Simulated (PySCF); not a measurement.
PySCF input (M06-2X/def2-TZVPD):

```python
from pyscf import gto, scf, dft

mol = gto.M(
    atom='''
    H     0.01116471   -0.02286316    2.10006054
    N     0.00552309    0.00699052    1.09243157
    C    -0.01584127    1.14164578    0.26594390
    C     0.01804917   -1.10159074    0.27979305
    C    -0.01776430    0.81027342   -1.07692710
    C     0.00437150   -0.63979611   -1.02364815
    H    -0.02792192    2.11063355    0.75657241
    H     0.03526148   -2.09640134    0.70960952
    H     0.00994351   -1.30349671   -1.88423371
    ''',
    basis='def2-tzvpd',
    charge=-1,
    spin=0,
    verbose=4,
)

mf = dft.RKS(mol, xc='m062x').density_fit(auxbasis='def2-universal-jkfit')
mf.grids.level = 4
mf.conv_tol = 1e-9
mf.max_cycle = 100
mf.max_memory = 1500
mf.kernel()
if not mf.converged:
    mf = mf.newton()
    mf.kernel(mf.make_rdm1())
mf.analyze()
```

Output from the end of the SCF, cut off after the first 107 orbital energies:

```
Extra cycle  E= -209.49851905569  delta_E= -3.96e-11  |g|= 1.33e-05  |ddm|= 0.00063
converged SCF energy = -209.49851905569
**** SCF Summaries ****
Total Energy =                        -209.498519055690196
Nuclear Repulsion Energy =             151.084237170657872
One-electron Energy =                 -588.187827149540681
Two-electron Energy =                  227.605070923192613
Two-electron Coulomb Energy =          257.793340555991904
DFT Exchange-Correlation Energy =      -30.188269632799276
HOMO-LUMO gap [eV] =                     4.596296282350694
**** MO energy ****
MO #1   energy= -14.593507287254   occ= 2
MO #2   energy= -10.364791331696   occ= 2
MO #3   energy= -10.3407136726906  occ= 2
MO #4   energy= -10.3155502520796  occ= 2
MO #5   energy= -10.2667178611742  occ= 2
MO #6   energy= -0.874901508401109 occ= 2
MO #7   energy= -0.646014107591711 occ= 2
MO #8   energy= -0.597907050735209 occ= 2
MO #9   energy= -0.455765314902301 occ= 2
MO #10  energy= -0.418477827084799 occ= 2
MO #11  energy= -0.399666605273287 occ= 2
MO #12  energy= -0.282104224402539 occ= 2
MO #13  energy= -0.276651042856673 occ= 2
MO #14  energy= -0.273282505224559 occ= 2
MO #15  energy= -0.200116149156194 occ= 2
MO #16  energy= -0.0869037209340083 occ= 2
MO #17  energy= -0.0564896224397591 occ= 2
MO #18  energy= -0.0230588123125983 occ= 2
MO #19  energy= 0.145851961985061  occ= 0
MO #20  energy= 0.170960327904309  occ= 0
MO #21  energy= 0.183378650868926  occ= 0
MO #22  energy= 0.204227015780068  occ= 0
MO #23  energy= 0.224087052517931  occ= 0
MO #24  energy= 0.249905776206413  occ= 0
MO #25  energy= 0.250397663656641  occ= 0
MO #26  energy= 0.277161189491966  occ= 0
MO #27  energy= 0.285528954770127  occ= 0
MO #28  energy= 0.299163106048868  occ= 0
MO #29  energy= 0.303207552249463  occ= 0
MO #30  energy= 0.306236030570637  occ= 0
MO #31  energy= 0.3244012319663    occ= 0
MO #32  energy= 0.325439189639656  occ= 0
MO #33  energy= 0.353390223810181  occ= 0
MO #34  energy= 0.364024551014286  occ= 0
MO #35  energy= 0.369621800044785  occ= 0
MO #36  energy= 0.382172062168754  occ= 0
MO #37  energy= 0.396978910889137  occ= 0
MO #38  energy= 0.40498309130219   occ= 0
MO #39  energy= 0.405739377838877  occ= 0
MO #40  energy= 0.4213941803562    occ= 0
MO #41  energy= 0.433022409171249  occ= 0
MO #42  energy= 0.436315648032391  occ= 0
MO #43  energy= 0.446948827810785  occ= 0
MO #44  energy= 0.44790086829083   occ= 0
MO #45  energy= 0.451523874643212  occ= 0
MO #46  energy= 0.471975095349124  occ= 0
MO #47  energy= 0.474644260742626  occ= 0
MO #48  energy= 0.476735098048806  occ= 0
MO #49  energy= 0.501592254951073  occ= 0
MO #50  energy= 0.507541816010577  occ= 0
MO #51  energy= 0.509019606762817  occ= 0
MO #52  energy= 0.517931453400365  occ= 0
MO #53  energy= 0.524772549112592  occ= 0
MO #54  energy= 0.527311240915364  occ= 0
MO #55  energy= 0.546251762379777  occ= 0
MO #56  energy= 0.559060396567567  occ= 0
MO #57  energy= 0.573584185858126  occ= 0
MO #58  energy= 0.577419130223095  occ= 0
MO #59  energy= 0.592688514056837  occ= 0
MO #60  energy= 0.602977705633757  occ= 0
MO #61  energy= 0.634348807826437  occ= 0
MO #62  energy= 0.638714947410783  occ= 0
MO #63  energy= 0.65987473042273   occ= 0
MO #64  energy= 0.660241614324067  occ= 0
MO #65  energy= 0.664658252572424  occ= 0
MO #66  energy= 0.673398606518245  occ= 0
MO #67  energy= 0.697749154000923  occ= 0
MO #68  energy= 0.699948490682342  occ= 0
MO #69  energy= 0.713375955723047  occ= 0
MO #70  energy= 0.726208746667171  occ= 0
MO #71  energy= 0.732918219399139  occ= 0
MO #72  energy= 0.76088002407848   occ= 0
MO #73  energy= 0.76928820058916   occ= 0
MO #74  energy= 0.773292960949952  occ= 0
MO #75  energy= 0.801441912124376  occ= 0
MO #76  energy= 0.818596581975956  occ= 0
MO #77  energy= 0.828714927260994  occ= 0
MO #78  energy= 0.853237636607267  occ= 0
MO #79  energy= 0.860427845662815  occ= 0
MO #80  energy= 0.872907054029652  occ= 0
MO #81  energy= 0.883100333628268  occ= 0
MO #82  energy= 0.89097943659969   occ= 0
MO #83  energy= 0.914034731830294  occ= 0
MO #84  energy= 0.915994849319262  occ= 0
MO #85  energy= 0.919360302383196  occ= 0
MO #86  energy= 0.938501730112918  occ= 0
MO #87  energy= 0.947899248180777  occ= 0
MO #88  energy= 0.973629059689163  occ= 0
MO #89  energy= 0.98924777882638   occ= 0
MO #90  energy= 1.01309037827233   occ= 0
MO #91  energy= 1.04286382685661   occ= 0
MO #92  energy= 1.0615696295293    occ= 0
MO #93  energy= 1.06344213744617   occ= 0
MO #94  energy= 1.1241347878459    occ= 0
MO #95  energy= 1.15848339450161   occ= 0
MO #96  energy= 1.16063874339777   occ= 0
MO #97  energy= 1.1695258068719    occ= 0
MO #98  energy= 1.2194702775136    occ= 0
MO #99  energy= 1.24972465708648   occ= 0
MO #100 energy= 1.27074673376353   occ= 0
MO #101 energy= 1.29661598698899   occ= 0
MO #102 energy= 1.37139484967645   occ= 0
MO #103 energy= 1.38059701001674   occ= 0
MO #104 energy= 1.41742031628609   occ= 0
MO #105 energy= 1.4303996272462    occ= 0
MO #106 energy= 1.44674025138381   occ= 0
MO #107 energy= 1.47026894693926   occ= 0
```
